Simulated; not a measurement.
Input file:

```yaml
crystal:
  periodic: [false, false, false]
  atoms:
    - {symbol: B, position_ang: [0.000000, 0.000000, 1.249289]}
    - {symbol: Cl, position_ang: [0.000000, 0.000000, -0.483890]}
    - {symbol: H, position_ang: [0.000000, 1.049651, 1.810265]}
    - {symbol: H, position_ang: [0.000000, -1.049651, 1.810265]}
basis:
  gaussian: {orbitals: cc-pVDZ}
magnetization: {spin_polarized: true, initial_magnetization: 2}
hamiltonian: {xc: {name: PBE}}
correlation: {method: rpa, electrons: outside_noble_gas}
```

```sh
$ dft run in.yaml --threads 1 --pin off --events-out ev --progress --plain --max-ram 4096MiB --backend cpu
```

Problem. Roughly how long does this take on 1 thread of AMD EPYC 7R13, shared host, and how much host memory?

Solution. 1.7 s wall and 0.16 GiB.

```
411 factors; integrals over basis functions are off by at most 8.3e-4 eV
mean field evaluation 1: about -13215.0411 eV, gradient 2.8e1 eV
mean field evaluation 2: about -13215.0399 eV, gradient 2.8e1 eV
mean field evaluation 4: about -13221.0052 eV, gradient 4.8e0 eV
mean field evaluation 8: about -13221.1939 eV, gradient 1.3e-1 eV
mean field evaluation 16: about -13221.1940 eV, gradient 7.9e-6 eV
mean field evaluation 32: about -13221.1859 eV, gradient 7.0e-1 eV
mean field -13221.19398707 eV, -485.8699173777 hartree, gradient 2.9e-6 eV, S^2 2.002414; 4 other end points of the search recorded, 0 dependent functions left out
6 core orbitals not correlated: weight in the atoms' cores, before any rotation towards them, 1.000 or more for the frozen orbitals, at most 0.000 for the correlated occupied ones
reference -13202.06373267 eV, -485.1668934954 hartree; 7, 5 occupied and 29, 31 virtual orbitals, 411 factors
Total energy: -13213.15707829 eV, -485.5745664275 hartree
```
